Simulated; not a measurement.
An input meant for Na₂Cl (charge 0, doublet; with a point charge).

```yaml
crystal:
  periodic: [false, false, false]
  atoms:
    - {symbol: Na, position_ang: [-1.569183, -0.737821, 0.199339]}
    - {symbol: Na, position_ang: [1.465090, 0.136788, 0.938931]}
    - {symbol: h, position_ang: [0.104083, 0.601032, -1.138270]}
basis:
  gaussian: {orbitals: def2-TZVPD, point_charges: [{charge: 0.50, position_ang: [5.884, -0.544, -0.413]}]}
magnetization: {spin_polarized: true, initial_magnetization: 1}
hamiltonian: {xc: {name: r2SCANh}, dispersion: d3bj}
output: {forces: true}
```

```sh
$ dft run in.yaml --threads 4 --pin off --events-out ev --progress --plain --max-ram 3916MiB
```

Shortened log:

```
Error: YAML parse error: error: line 6 column 16: `h` is not an element symbol (H … Og, case-exact)
 --> <input>:6:16
4 |     - {symbol: Na, position_ang: [-1.569183, -0.737821, 0.199339]}
5 |     - {symbol: Na, position_ang: [1.465090, 0.136788, 0.938931]}
6 |     - {symbol: h, position_ang: [0.104083, 0.601032, -1.138270]}
7 | basis:
8 |   gaussian: {orbitals: def2-TZVPD, point_charges: [{charge: 0.50, position_ang: …
```

Problem. What is wrong with this run?

Solution. An element symbol is wrong. The program refused the input.

Timing: the run behind this (3 atoms in its input) lasted 0.05 s of wall time on 4 threads of Arm Neoverse V1. The host was shared, and the program was a development build.
